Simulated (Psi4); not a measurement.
# B3LYP/6-31G(d) (spherical functions) run of C3H4F2 (SMILES F/C=C\CF), part 2 of 2

Psi4 1.11. Earlier steps stand in the parts before.

## 3. The distorted shape

The input, job.py:

```python
import psi4

psi4.set_memory('2200 MB')
psi4.set_num_threads(1)
psi4.set_output_file('psi4.out', False)

geom = psi4.geometry("""
0 1
F     -2.582881     1.320185    -0.456527
C     -0.756800    -0.083800    -1.148800
C      0.269900    -0.355400    -0.364300
C      0.439500     0.155200     1.019400
F      1.656600     0.811400     1.133700
H     -0.888900    -0.458700    -2.156900
H      1.042400    -1.001300    -0.765600
H      0.449800    -0.666700     1.742700
H     -0.352600     0.856800     1.286900
symmetry c1
""")

options = {'reference': 'rks', 'puream': True, 'e_convergence': 1e-09, 'd_convergence': 1e-08, 'scf_type': 'pk', 'dft_radial_points': 99, 'dft_spherical_points': 590}
psi4.set_options(options)

energy_value = psi4.gradient('b3lyp/6-31G*', molecule=geom)
print('gradient / Eh bohr^-1')
print(energy_value.np.round(6))
for k, v in sorted(psi4.core.scalar_variables().items()):
    print(f'{k:45s} {v:18.10f}')
```

Started as:

```sh
$ python job.py
```

psi4.out:

```text
Psi4 1.11 release

gradient() will perform analytic gradient computation.

   => Loading Basis Set <=

    Name: 6-31G*
    Role: ORBITAL
    Keyword: BASIS

         ---------------------------------------------------------
                                   SCF
                              RKS Reference
                        1 Threads,   2098 MiB Core
         ---------------------------------------------------------

  ==> Geometry <==

    Molecular point group: c1
    Full point group: C1

    Geometry (in Angstrom), charge = 0, multiplicity = 1:

       Center              X                  Y                   Z               Mass
    ------------   -----------------  -----------------  -----------------  -----------------
         F           -2.353297085198     0.861262237109    -0.546862957723    18.998403162730
         C           -0.527216085198    -0.542722762891    -1.239135957723    12.000000000000
         C            0.499483914802    -0.814322762891    -0.454635957723    12.000000000000
         C            0.669083914802    -0.303722762891     0.929064042277    12.000000000000
         F            1.886183914802     0.352477237109     1.043364042277    18.998403162730
         H           -0.659316085198    -0.917622762891    -2.247235957723     1.007825032230
         H            1.271983914802    -1.460222762891    -0.855935957723     1.007825032230
         H            0.679383914802    -1.125622762891     1.652364042277     1.007825032230
         H           -0.123016085198     0.397877237109     1.196564042277     1.007825032230

  Running in c1 symmetry.

  Rotational constants: A =      0.27558  B =      0.07153  C =      0.06031 [cm^-1]
  Rotational constants: A =   8261.80714  B =   2144.28812  C =   1808.00395 [MHz]
  Nuclear repulsion =  150.372783161597596

  Charge       = 0
  Multiplicity = 1
  Electrons    = 40
  Nalpha       = 20
  Nbeta        = 20

  ==> Algorithm <==

  SCF Algorithm Type is PK.
  DIIS enabled.
  MOM disabled.
  Fractional occupation disabled.
  Guess Type is SAD.
  Energy threshold   = 1.00e-09
  Density threshold  = 1.00e-08
  Integral threshold = 1.00e-12

  ==> Primary Basis <==

  Basis Set: 6-31G*
    Blend: 6-31G*
    Number of shells: 38
    Number of basis functions: 78
    Number of Cartesian functions: 83
    Spherical Harmonics?: true
    Max angular momentum: 2

  ==> DFT Potential <==

   => LibXC <=

    Version 7.1.2

   => Composite Functional: B3LYP <=

    B3LYP Hyb-GGA Exchange-Correlation Functional

    Deriv               =              1
    GGA                 =           TRUE
    Meta                =          FALSE

    Exchange Hybrid     =           TRUE
    MP2 Hybrid          =          FALSE

   => Exchange Functionals <=

    0.0800   Slater exchange
    0.7200         Becke 88

   => Exact (HF) Exchange <=

    0.2000               HF

   => Correlation Functionals <=

    0.1900   Vosko, Wilk & Nusair (VWN5_RPA)
    0.8100   Lee, Yang & Parr

   => LibXC Density Thresholds  <==

    XC_HYB_GGA_XC_B3LYP:  1.00E-15

   => Molecular Quadrature <=

    Radial Scheme          =       TREUTLER
    Pruning Scheme         =           NONE
    Nuclear Scheme         =       TREUTLER

    Blocking Scheme        =         OCTREE
    BS radius alpha        =              1
    Pruning alpha          =              1
    Radial Points          =             99
    Spherical Points       =            590
    Total Points           =         496455
    Total Blocks           =           3558
    Max Points             =            256
    Max Functions          =             76
    Weights Tolerance      =       1.00E-15

  ==> Integral Setup <==

  Using in-core PK algorithm.
   Calculation information:
      Number of atoms:                   9
      Number of AO shells:              38
      Number of primitives:             91
      Number of atomic orbitals:        83
      Number of basis functions:        78

      Integral cutoff                 1.00e-12
      Number of threads:                 1

  Performing in-core PK
  Using 9495642 doubles for integral storage.
  We computed 235133 shell quartets total.
  Whereas there are 274911 unique shell quartets.

  ==> DiskJK: Disk-Based J/K Matrices <==

    J tasked:                  Yes
    K tasked:                  Yes
    wK tasked:                  No
    Memory [MiB]:              676
    Schwarz Cutoff:          1E-12

  Cached 100.0% of DFT collocation blocks in 0.876 [GiB].

  Minimum eigenvalue in the overlap matrix is 4.8709649662E-03.
  Reciprocal condition number of the overlap matrix is 1.0442464443E-03.
    Using symmetric orthogonalization.

  ==> Pre-Iterations <==

  SCF Guess: Superposition of Atomic Densities via on-the-fly atomic UHF (no occupation information).

   -------------------------
    Irrep   Nso     Nmo
   -------------------------
     A         78      78
   -------------------------
    Total      78      78
   -------------------------

  ==> Iterations <==

                        Total Energy        Delta E     RMS |[F,P]|

   @RKS iter SAD:  -315.31819593031230   -3.15318e+02   0.00000e+00
   @RKS iter   1:  -315.95286881471202   -6.34673e-01   9.02655e-03 DIIS/ADIIS
   @RKS iter   2:  -311.49041256025038    4.46246e+00   3.23168e-02 DIIS/ADIIS
   @RKS iter   3:  -316.04529422887214   -4.55488e+00   6.29875e-03 DIIS/ADIIS
   @RKS iter   4:  -316.13384111374626   -8.85469e-02   4.41022e-03 DIIS/ADIIS
   @RKS iter   5:  -316.17593997858182   -4.20989e-02   2.01477e-03 DIIS/ADIIS
   @RKS iter   6:  -316.18365329146189   -7.71331e-03   1.28449e-03 DIIS/ADIIS
   @RKS iter   7:  -316.18863531331817   -4.98202e-03   1.35625e-04 DIIS/ADIIS
   @RKS iter   8:  -316.18869176304139   -5.64497e-05   3.39592e-05 DIIS
   @RKS iter   9:  -316.18869450431106   -2.74127e-06   1.11627e-05 DIIS
   @RKS iter  10:  -316.18869483780202   -3.33491e-07   1.14634e-06 DIIS
   @RKS iter  11:  -316.18869484135212   -3.55010e-09   5.60115e-07 DIIS
   @RKS iter  12:  -316.18869484227537   -9.23251e-10   1.60659e-07 DIIS
   @RKS iter  13:  -316.18869484237109   -9.57243e-11   2.97851e-08 DIIS
   @RKS iter  14:  -316.18869484237706   -5.96856e-12   4.45232e-09 DIIS
  Energy and wave function converged.

  ==> Post-Iterations <==

   Electrons on quadrature grid:
      Ntotal   =   40.0000006328 ; deviation = 6.328e-07

    Orbital Energies [Eh]
    ---------------------

    Doubly Occupied:

       1A    -24.685541     2A    -24.607211     3A    -10.312238
       4A    -10.283767     5A    -10.251654     6A     -1.199100
       7A     -1.024701     8A     -0.847252     9A     -0.722835
      10A     -0.601244    11A     -0.543122    12A     -0.508456
      13A     -0.487345    14A     -0.472132    15A     -0.369960
      16A     -0.360525    17A     -0.329730    18A     -0.318375
      19A     -0.297508    20A     -0.294826

    Virtual:

      21A     -0.165857    22A     -0.043754    23A      0.074409
      24A      0.109671    25A      0.136293    26A      0.143434
      27A      0.163820    28A      0.248565    29A      0.346788
      30A      0.458972    31A      0.482152    32A      0.505799
      33A      0.539673    34A      0.570572    35A      0.603675
      36A      0.628555    37A      0.695043    38A      0.734803
      39A      0.821799    40A      0.832030    41A      0.850184
      42A      0.881084    43A      0.949241    44A      1.046944
      45A      1.127575    46A      1.218245    47A      1.247412
      48A      1.270582    49A      1.310744    50A      1.323718
      51A      1.359301    52A      1.387706    53A      1.445093
      54A      1.566679    55A      1.628816    56A      1.674162
      57A      1.729038    58A      1.816226    59A      1.829616
      60A      1.860913    61A      1.868221    62A      1.941114
      63A      1.948576    64A      1.949455    65A      1.951124
      66A      1.979967    67A      1.995396    68A      2.046825
      69A      2.099019    70A      2.124420    71A      2.252648
      72A      2.269500    73A      2.374544    74A      2.442873
      75A      2.574672    76A      2.734719    77A      2.783023
      78A      2.999911

    Final Occupation by Irrep:
              A
    DOCC [    20 ]
    NA   [    20 ]
    NB   [    20 ]

  @RKS Final Energy:  -316.18869484237706

   => Energetics <=

    Nuclear Repulsion Energy =            150.3727831615975958
    One-Electron Energy =                -733.6972826044229805
    Two-Electron Energy =                 298.3106595012415028
    DFT Exchange-Correlation Energy =     -31.1748549007931750
    Empirical Dispersion Energy =           0.0000000000000000
    VV10 Nonlocal Energy =                  0.0000000000000000
    Total Energy =                       -316.1886948423770605

Computation Completed

Properties will be evaluated at   0.000000,   0.000000,   0.000000 [a0]

Properties computed using the SCF density matrix

 Multipole Moments:

 ------------------------------------------------------------------------------------
     Multipole            Electronic (a.u.)      Nuclear  (a.u.)        Total (a.u.)
 ------------------------------------------------------------------------------------

 L = 1.  Multiply by 2.5417464519 to convert [e a0] to [Debye]
 Dipole X            :         -0.4952171            1.5365885            1.0413713
 Dipole Y            :          2.6539589           -4.0563831           -1.4024243
 Dipole Z            :          0.3577992           -0.7067222           -0.3489230
 Magnitude           :                                                    1.7812904

 ------------------------------------------------------------------------------------

	total time  =         11 seconds =       0.18 minutes

         ------------------------------------------------------------
                                   SCF GRAD
         ------------------------------------------------------------

  ==> Geometry <==

    Molecular point group: c1
    Full point group: C1

    Geometry (in Angstrom), charge = 0, multiplicity = 1:

       Center              X                  Y                   Z               Mass
    ------------   -----------------  -----------------  -----------------  -----------------
         F           -2.353297085198     0.861262237109    -0.546862957723    18.998403162730
         C           -0.527216085198    -0.542722762891    -1.239135957723    12.000000000000
         C            0.499483914802    -0.814322762891    -0.454635957723    12.000000000000
         C            0.669083914802    -0.303722762891     0.929064042277    12.000000000000
         F            1.886183914802     0.352477237109     1.043364042277    18.998403162730
         H           -0.659316085198    -0.917622762891    -2.247235957723     1.007825032230
         H            1.271983914802    -1.460222762891    -0.855935957723     1.007825032230
         H            0.679383914802    -1.125622762891     1.652364042277     1.007825032230
         H           -0.123016085198     0.397877237109     1.196564042277     1.007825032230

  Nuclear repulsion =  150.372783161597596

  ==> Basis Set <==

  Basis Set: 6-31G*
    Blend: 6-31G*
    Number of shells: 38
    Number of basis functions: 78
    Number of Cartesian functions: 83
    Spherical Harmonics?: true
    Max angular momentum: 2

  ==> DirectJKGrad: Integral-Direct SCF Gradients <==

    Gradient:                    1
    J tasked:                  Yes
    K tasked:                  Yes
    wK tasked:                  No
    Integrals threads:           1
    Schwarz Cutoff:          1E-12

  ==> DFT Potential <==

   => LibXC <=

    Version 7.1.2

   => Composite Functional: B3LYP <=

    B3LYP Hyb-GGA Exchange-Correlation Functional

    Deriv               =              1
    GGA                 =           TRUE
    Meta                =          FALSE

    Exchange Hybrid     =           TRUE
    MP2 Hybrid          =          FALSE

   => Exchange Functionals <=

    0.0800   Slater exchange
    0.7200         Becke 88

   => Exact (HF) Exchange <=

    0.2000               HF

   => Correlation Functionals <=

    0.1900   Vosko, Wilk & Nusair (VWN5_RPA)
    0.8100   Lee, Yang & Parr

   => LibXC Density Thresholds  <==

    XC_HYB_GGA_XC_B3LYP:  1.00E-15

   => Molecular Quadrature <=

    Radial Scheme          =       TREUTLER
    Pruning Scheme         =           NONE
    Nuclear Scheme         =       TREUTLER

    Blocking Scheme        =         OCTREE
    BS radius alpha        =              1
    Pruning alpha          =              1
    Radial Points          =             99
    Spherical Points       =            590
    Total Points           =         496455
    Total Blocks           =           3558
    Max Points             =            256
    Max Functions          =             76
    Weights Tolerance      =       1.00E-15

  -Total Gradient:
     Atom            X                  Y                   Z
    ------   -----------------  -----------------  -----------------
       1       -0.052442275167     0.039017094987     0.016446610806
       2       -0.001655076921    -0.003555790682    -0.009963860083
       3        0.036240737084    -0.023620765945    -0.002588442163
       4       -0.004325309486    -0.006680146963    -0.017595690726
       5       -0.003889095442     0.000007586620     0.002152831762
       6        0.023722251154    -0.012727044930     0.002001114227
       7       -0.003278158385     0.003775063499     0.005640940934
       8        0.001683667350     0.002896440904     0.000284571006
       9        0.003938214645     0.000893316886     0.003610135999

	total time  =          2 seconds =       0.03 minutes
```

On the terminal:

```text
gradient / Eh bohr^-1
[[-5.2442e-02  3.9017e-02  1.6447e-02]
 [-1.6550e-03 -3.5560e-03 -9.9640e-03]
 [ 3.6241e-02 -2.3621e-02 -2.5880e-03]
 [-4.3250e-03 -6.6800e-03 -1.7596e-02]
 [-3.8890e-03  8.0000e-06  2.1530e-03]
 [ 2.3722e-02 -1.2727e-02  2.0010e-03]
 [-3.2780e-03  3.7750e-03  5.6410e-03]
 [ 1.6840e-03  2.8960e-03  2.8500e-04]
 [ 3.9380e-03  8.9300e-04  3.6100e-03]]
CURRENT ENERGY                                   -316.1886948424
CURRENT REFERENCE ENERGY                         -316.1886948424
DD SOLVATION ENERGY                                 0.0000000000
DFT FUNCTIONAL TOTAL ENERGY                      -316.1886948424
DFT TOTAL ENERGY                                 -316.1886948424
DFT VV10 ENERGY                                     0.0000000000
DFT XC ENERGY                                     -31.1748549008
GRID ELECTRONS ALPHA                               20.0000003164
GRID ELECTRONS BETA                                20.0000003164
GRID ELECTRONS TOTAL                               40.0000006328
NUCLEAR REPULSION ENERGY                          150.3727831616
ONE-ELECTRON ENERGY                              -733.6972826044
PCM POLARIZATION ENERGY                             0.0000000000
PE ENERGY                                           0.0000000000
SCF ITERATION ENERGY                             -316.1886948424
SCF ITERATIONS                                     14.0000000000
SCF TOTAL ENERGY                                 -316.1886948424
TWO-ELECTRON ENERGY                               298.3106595012
XC GRID RADIAL POINTS                              99.0000000000
XC GRID SPHERICAL POINTS                          590.0000000000
XC GRID TOTAL POINTS                           496455.0000000000
```

Wall time 15 s (1 thread of Intel Xeon 6975P-C (Granite Rapids), shared host); peak memory 1.2 GiB.

## 4. Results

This closing draws on all 2 parts.

At B3LYP/6-31G* (spherical functions):

| quantity | value |
| --- | --- |
| first shape: total energy | -316.35671 Eh |
| first shape: dipole moment | 1.82 D |
| first shape: HOMO energy | -7.23 eV |
| first shape: LUMO energy | 0.21 eV |
| first shape: HOMO–LUMO gap | 7.44 eV |
| first shape: largest force on an atom | 0.534 eV/Å |
| distorted shape: total energy | -316.18869 Eh |
| distorted shape: dipole moment | 4.53 D |
| distorted shape: HOMO energy | -8.02 eV |
| distorted shape: LUMO energy | -4.51 eV |
| distorted shape: HOMO–LUMO gap | 3.51 eV |
| distorted shape: largest force on an atom | 3.466 eV/Å |
| energy change with the F1–C2 bond stretched from 1.336 to 2.405 Å | 4.572 eV |

One bond (distorted shape) is far stretched, which a spin-restricted single reference describes badly; a broken-symmetry solution may lie lower. With the F1–C2 bond stretched from 1.336 to 2.405 Å the energy rises by 4.57 eV (441 kJ/mol). The first shape isn't relaxed at this level, so the change isn't measured from a minimum. A restricted reference can't describe the breaking bond well at this length. The largest force (first shape) is 0.53 eV/Å: the shape isn't a stationary point for this species at this level.
